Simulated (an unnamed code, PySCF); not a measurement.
Vertical ionisation energy to the doublet of silicon compounds with O, N or halogens, in eV, species as SMILES. Set-up: each state is the SCF solution reached for its charge and spin; dispersion terms only where a functional's name holds one; no spin-orbit coupling; six Cartesian d functions in 6-31G* and its kin unless marked 5d; UHF or UKS for open shells; non-relativistic. Ab initio and DFT rows: single points at B3LYP-D3(BJ) geometries (unnamed code).

wB97M-V/def2-TZVPD (unnamed code) is a level with limits of its own, not a measurement.

The rows were drawn at random among computed neutral closed-shell members with both values; the withheld row is one of them. Species whose geometry shows other bonds than their SMILES are left out. No case is left out for the size of its miss. Left out are saddle points of the reference geometry, anions that the best level run finds unbound, excited spin states, species near biochemistry, 298 K rows of species without real B3LYP wavenumbers, cases with under five habitual levels, runs that failed or that the program found above a lower state of the same kind, table entries that another table contradicts, and a share of species set aside by lot. Sets whose x spans too little, or whose line has r² under 0.6, are not shown.

| case | M06-2X/6-31G* (5d) (PySCF) (x) | wB97M-V/def2-TZVPD (unnamed code) (y) |
|---|---|---|
| O[Si]([SiH3])([SiH3])[SiH3] | 9.22 | 9.28 |
| [SiH3]OCCO[SiH3] | 10.48 | 10.60 |
| O=[Si](F)F | 12.01 | 12.12 |
| [SiH3]CO[SiH](C)C [dimethyl(silylmethoxy)silane] | 9.86 | 9.98 |
| C[SiH](C)OC=O [dimethylsilyl formate] | 10.78 | 10.79 |
| C[SiH2]O[SiH2]C [methyl(methylsilyloxy)silane] | 10.45 | 10.63 |
| [Si-]#[O+] [oxosilicon] | 11.48 | 11.52 |

Q: Fit y = a + b·x by least squares, and use it to estimate the value at wB97M-V/def2-TZVPD (unnamed code) for C=C(C)C(=O)[SiH3] [2-methyl-1-silylprop-2-en-1-one], where M06-2X/6-31G* (5d) (PySCF) gives 8.93 eV.

A: Means: x 10.6114, y 10.7029. Sums about the means: Sxx 5.2829, Sxy 5.2547. Slope b = Sxy/Sxx = 0.9947, intercept a = mean y - b·mean x = 0.148; the rows scatter about the line by 0.053 (root mean square), r² = 1.00. A constant shift, the mean of y - x, would give 9.02 eV. Prediction for C=C(C)C(=O)[SiH3] [2-methyl-1-silylprop-2-en-1-one]: 9.03 eV. It lies outside the range of the table, so the fit extrapolates. The value at wB97M-V/def2-TZVPD (unnamed code) is 8.99 eV, so the fit misses by +0.04 eV, against -0.06 eV without it. The fit is meant for species like these alone.
